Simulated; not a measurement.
C3H4FNO can be A, `N#CCOCF`, or B, `N/C=C1\OC1F`.

Program: an electronic-structure code. Geometries: PBE0-D4/def2-TZVP. ΔE: electronic, gas phase. CBS: MP2 limit from def2 TZ/QZ plus the TZ coupled-cluster correction, frozen cores. Functionals use def2-TZVPP. B3LYP here is the variant with VWN-RPA as its local correlation; programs differ in this. Each species was taken in one conformer, which may not be the lowest.

Question: Which isomer does CCSD(T)/CBS put lower? Give the gap. (Best estimate.)

Answer: The calculation gave: A, by 125.1 kJ/mol.

Question: Give E(B) − E(A) in kJ/mol with ωB97M-V, PBE0-D4, PBE-D4, B3LYP-D4, B3LYP, r2SCAN-D4, MP2/def2-TZVPP. (Estimate.)

Answer: The calculation gave: ωB97M-V 114.8, PBE0-D4 87.1, PBE-D4 77.2, B3LYP-D4 112.6, B3LYP 114.0, r2SCAN-D4 91.4, MP2/def2-TZVPP 134.4. None reverses the order clearly.

Largest T1 diagnostic: 0.014.

From PBE to PBE0 (25 % exact exchange), in def2-TZVPP and without D4, E(B) − E(A) moves by +9.7 kJ/mol. In def2-TZVPP, CCSD(T) changes the Hartree–Fock value by −33.7 kJ/mol (the triples alone add −5.5 kJ/mol) and MP2 changes it by −33.9 kJ/mol.

Wall-clock times of runs on species here (10 atoms): PBE-D4/def2-TZVPP single point (2 runs), 1.9 to 2.2 s each; CCSD(T)/def2-TZVPP single point (2 runs), 2.5 to 3.1 min each. They ran on 4 threads of Arm Neoverse V1 or Arm Neoverse V2. The hosts were shared with other jobs. The program was a development build.
